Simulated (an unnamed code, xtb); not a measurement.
Pulling on the O1–O2 bond in O2 (multiplicity 3 held). Energies count from the point at 1.204 Å.


```json
[
 {"level": "GFN2-xTB", "energy at R = 4.817 Å (eV)": "9.958", "cost": "-"},
 {"level": "U-HF/cc-pVDZ", "energy at R = 4.817 Å (eV)": "2.209", "cost": "-"},
 {"level": "U-MP2/cc-pVDZ", "energy at R = 4.817 Å (eV)": "6.066", "cost": "-"},
 {"level": "U-SCS-MP2/cc-pVDZ", "energy at R = 4.817 Å (eV)": "5.474", "cost": "-"},
 {"level": "U-CCSD/cc-pVDZ", "energy at R = 4.817 Å (eV)": "4.938", "cost": "-"},
 {"level": "U-CCSD(T)/cc-pVDZ", "energy at R = 4.817 Å (eV)": "4.892", "cost": "-"},
 {"level": "CASSCF(12,8)/cc-pVDZ", "energy at R = 4.817 Å (eV)": "3.776", "cost": "-"},
 {"level": "SC-NEVPT2 on CASSCF(12,8)/cc-pVDZ", "energy at R = 4.817 Å (eV)": "4.735", "cost": "-"},
 {"level": "FIC-NEVPT4(SD) on CASSCF(12,8)/cc-pVDZ", "energy at R = 4.817 Å (eV)": "4.511", "cost": "×1"},
 {"level": "FIC-MRCISD on CASSCF(12,8)/cc-pVDZ", "energy at R = 4.817 Å (eV)": "4.420", "cost": "-"},
 {"level": "FIC-MRCISD+Q on CASSCF(12,8)/cc-pVDZ", "energy at R = 4.817 Å (eV)": "4.481", "cost": "×1"}
]
```

The rows run from 2.209 (U-HF/cc-pVDZ) to 9.958 eV (GFN2-xTB). In cc-pVDZ the value moves U-HF 2.209, U-MP2 6.066, U-CCSD 4.938, U-CCSD(T) 4.892, a shift of 2.683 from U-HF to U-CCSD(T).

U- levels take the lowest unrestricted solution at each point, which mixes spins at long bonds. Active spaces are followed from rest. Curves can end on different states.

Correlated levels freeze the cores.

Doubts at one or more of the structures used: a spin-contaminated determinant (U-HF/cc-pVDZ, U-MP2/cc-pVDZ, U-SCS-MP2/cc-pVDZ, U-CCSD/cc-pVDZ, U-CCSD(T)/cc-pVDZ).

Programs: the unnamed code with Gaussian orbitals; xtb for the GFN methods. Each number belongs to the level named beside it. The GFN methods have no spin term and hold the electronic entropy of 300 K.

Costs are rough ratios of core time to FIC-NEVPT4(SD) on CASSCF(12,8)/cc-pVDZ (about 3 s over the structures, on one shared machine); a dash marks a level with no comparable run of its own.
